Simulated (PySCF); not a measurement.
Simulated C 1s region for `CCC(=O)NC` (N-methylpropionamide), binding energy against the vacuum level.

Every computed line was given a Gaussian of 0.5 eV full width at half maximum and an area set by the number of equivalent atoms; the highest printed point is 100. Method: delta-SCF UKS SCAN, pcX-2 on the ionised atom, pcseg-1 elsewhere, spin-free X2C in PySCF.

```tsv
binding energy (eV)	intensity
289.8	1
289.9	2
290.0	7
290.1	17
290.2	35
290.3	58
290.4	80
290.5	94
290.6	100
290.7	100
290.8	94
290.9	79
291.0	58
291.1	35
291.2	19
291.3	13
291.4	19
291.5	34
291.6	54
291.7	70
291.8	73
291.9	60
292.0	40
292.1	21
292.2	9
292.3	3
292.4	1
292.5	0
292.6	0
292.7	1
292.8	3
292.9	8
293.0	20
293.1	38
293.2	59
293.3	72
293.4	71
293.5	56
293.6	35
293.7	18
293.8	7
293.9	2
294.0	1
```

Task: How many maxima does the curve show, and how many computed lines lie under it?

Result: The curve has 3 maxima (at 290.6, 291.8 and 293.3 eV). Under it lie 4 lines from 4 inequivalent carbon sites. At this width some lines have no maximum of their own.

Task: Decompose the envelope and assign each component. Numbering: `[CH3:1][CH2:2][C:3](=[O:4])[NH:5][CH3:6]`.

Result: 
| position (eV) | relative area | line | atoms | environment |
| --- | --- | --- | --- | --- |
| 290.46 | 1 | C 1s | C1 | methyl carbon |
| 290.83 | 1 | C 1s | C2 | sp3 carbon next to a carbonyl |
| 291.77 | 1 | C 1s | C6 | N-methyl carbon |
| 293.34 | 1 | C 1s | C3 | amide carbonyl carbon |

Lowest listed C 1s: C1, bonded to C and 3 H. Highest, 2.88 eV above it: C3, bonded to O (double bond), N and C. The widest gap between neighbouring values is 1.57 eV, between 291.77 and 293.34 eV. Summing the Pauling electronegativity differences to the bonded atoms, each weighted by its formal bond order, gives -1.05 for the lowest site and +2.27 for the highest; no listed site has a larger sum than the highest.

Shake-up satellites, vibrational structure and lifetime widths aren't simulated. Isolated species at its GFN2-xTB geometry (one conformer only).

Conformer computed: `[CH3:1][CH2:2][C:3](=[O:4])[NH:5][CH3:6]`: C1–C2–C3–O4 0°, C2–C3–N5–C6 180°.

The PySCF run behind this (15 atoms in its input) took 53 s of wall time on one thread (processor not recorded).
